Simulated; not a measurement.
Geometry (Å), basis aug-cc-pVQZ:
```xyz
7

C      0.00000     0.00000     0.00000
C     -0.00518    -0.00003     1.30013
C      0.00518     0.00003    -1.30013
H     -0.01085     0.92622     1.86315
H     -0.00399    -0.92632     1.86313
H      0.93368     0.00348    -1.85945
H     -0.91884    -0.00338    -1.86683
```

Output of a run of the program:

```
Functional definition: HF
integrals: 0.59 GiB planned
297 factors; integrals over basis functions are off by at most 3.7e0 eV
mean field: 1.45 GiB planned
mean field evaluation 1: about -3145.7162 eV, gradient 2.3e1 eV
mean field evaluation 2: about -3148.3289 eV, gradient 1.1e1 eV
mean field evaluation 4: about -3149.0536 eV, gradient 1.1e0 eV
mean field evaluation 8: about -3149.0977 eV, gradient 3.6e-3 eV
mean field evaluation 16: about -3150.3762 eV, gradient 7.8e-2 eV
mean field evaluation 32: about -3148.3915 eV, gradient 2.5e-5 eV
mean field evaluation 64: about -3147.5265 eV, gradient 2.5e0 eV
mean field evaluation 96: about -3149.0977 eV, gradient 3.6e-5 eV
mean field -3150.37670518 eV, -115.7742085134 hartree, gradient 7.1e-6 eV, S^2 2.157624; 8 other end points of the search recorded, 0 dependent functions left out
3 core orbitals not correlated
824 factors; their error is unknown
reference -3150.37670518 eV, -115.7742085134 hartree; 9, 7 occupied and 412, 414 virtual orbitals, 824 factors
second order -12.39281594 eV of doubles, -0.00000000 eV of singles
Total energy: -3162.76952113 eV, -116.2296360992 hartree
```

### Question
Write an input that produces this run.

### Answer
Several could match; the one computed here: 
```yaml
crystal:
  periodic: [false, false, false]
  atoms:
    - {symbol: C, position_ang: [-0.00000000, -0.00000000, 0.00000000]}
    - {symbol: C, position_ang: [-0.00517784, -0.00003491, 1.30012584]}
    - {symbol: C, position_ang: [0.00517784, 0.00003491, -1.30012584]}
    - {symbol: H, position_ang: [-0.01084802, 0.92621741, 1.86315371]}
    - {symbol: H, position_ang: [-0.00399217, -0.92631746, 1.86313127]}
    - {symbol: H, position_ang: [0.93368018, 0.00347788, -1.85945350]}
    - {symbol: H, position_ang: [-0.91884000, -0.00337783, -1.86683148]}
basis:
  gaussian:
    orbitals: aug-cc-pVQZ
    fitting: {mean_field: def2-universal-jkfit, correlation: aug-cc-pVQZ-RIFIT.json}
magnetization: {spin_polarized: true, initial_magnetization: 2}
correlation: {method: mp2, electrons: outside_noble_gas}
``` A basis named .json is the Basis Set Exchange file of that set.

The run is the triplet of allene, an excited state, held at the D2d geometry of the singlet ground state. The determinant is spin-contaminated: <S^2> is 2.16 against 2.00 for a pure state.

Keys are those of the program.
